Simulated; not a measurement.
Input:

Input:
```yaml
crystal:
  periodic: [false, false, false]
  atoms:
    - {symbol: C, position_ang: [1.17148061, -0.30103000, -0.02185938]}
    - {symbol: C, position_ang: [0.00707414, 0.65997832, -0.12802736]}
    - {symbol: N, position_ang: [-1.27918118, -0.05648449, 0.03431982]}
    - {symbol: H, position_ang: [2.13081144, 0.22925184, 0.07838298]}
    - {symbol: H, position_ang: [1.10795195, -1.02382691, 0.85462919]}
    - {symbol: H, position_ang: [1.26619138, -0.95524367, -0.90428970]}
    - {symbol: H, position_ang: [0.08038441, 1.35802371, 0.72559417]}
    - {symbol: H, position_ang: [-1.20429109, -0.82735961, 0.73657031]}
    - {symbol: H, position_ang: [-1.49810838, -0.53914382, -0.83180536]}
basis:
  gaussian:
    orbitals: cc-pVTZ-DK
total_charge: -1
magnetization: {spin_polarized: false}
correlation: {method: ccsd_t, electrons: outside_noble_gas}
```

**Question.** Which total energy does the run end on?

**Answer.** -134.30567 Eh (X2C-CCSD(T)/cc-pVTZ-DK). The basis has 174 functions. The run takes about 80 core-seconds (a rough figure).

It need not be the lowest isomer of its formula. Whether it binds its extra electron was not tested at this geometry.
